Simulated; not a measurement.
C$_{2}$H$_{5}$F$_{2}$NO (`NC(F)OCF`). Charge 0, multiplicity 1.

```xyz
11

N    -0.9537   -0.8724    1.3946
C    -0.6042   -0.2644    0.1890
F    -1.3258    0.9180   -0.0574
O     0.7353    0.0746    0.2618
C     1.2791    0.5786   -0.9003
F     1.4393   -0.4232   -1.8299
H    -1.9307   -1.1249    1.4170
H    -0.7205   -0.2846    2.1846
H    -0.8251   -0.9108   -0.6648
H     0.6417    1.3431   -1.3520
H     2.2648    0.9660   -0.6426
```

**Question.** What are the harmonic wavenumbers in cm⁻¹ at PBE0-D4/def2-TZVP (finite differences of forces, unscaled)? (Estimate.)

**Answer.** The program gave: 62, 131, 260, 308, 415, 512, 567, 662, 771, 931, 960, 1055, 1166, 1175, 1223, 1293, 1327, 1365, 1433, 1468, 1524, 1651, 3077, 3097, 3151, 3558, 3658.

**Question.** Is this a minimum?

**Answer.** Yes, all 27 modes are real.

**Question.** Give the ideal-gas thermochemistry at 298.15 K and 1 bar (rigid rotor, harmonic oscillator; point group C1, symmetry number 1).

**Answer.** Zero-point energy 220.1 kJ/mol; H(298) − E = 239.2 kJ/mol; entropy 334.6 J/(mol·K), of which translation 165.9, rotation 111.9, vibration 56.8; G(298) − E = 139.4 kJ/mol. Modes under 100 cm⁻¹ are hindered rotations or soft bends, so the harmonic entropy is rough.

**Question.** And at 400, 500, 600, 800 and 1000 K?

**Answer.** 
```json
{"T (K)": "400", "H − E (kJ/mol)": "250.2", "S (J/mol/K)": "366.3", "G − E (kJ/mol)": "103.7"}
{"T (K)": "500", "H − E (kJ/mol)": "263.2", "S (J/mol/K)": "395.1", "G − E (kJ/mol)": "65.7"}
{"T (K)": "600", "H − E (kJ/mol)": "277.9", "S (J/mol/K)": "421.8", "G − E (kJ/mol)": "24.8"}
{"T (K)": "800", "H − E (kJ/mol)": "311.4", "S (J/mol/K)": "469.9", "G − E (kJ/mol)": "-64.5"}
{"T (K)": "1000", "H − E (kJ/mol)": "349.0", "S (J/mol/K)": "511.7", "G − E (kJ/mol)": "-162.8"}
```

Wall-clock times of runs on this molecule (11 atoms): PBE0-D4/def2-TZVP relaxation, 20 s; PBE0-D4/def2-TZVP vibrational analysis, 2.1 min. They ran on 4 threads of Intel Xeon Platinum 8488C. The hosts were shared with other jobs. The program was a development build.
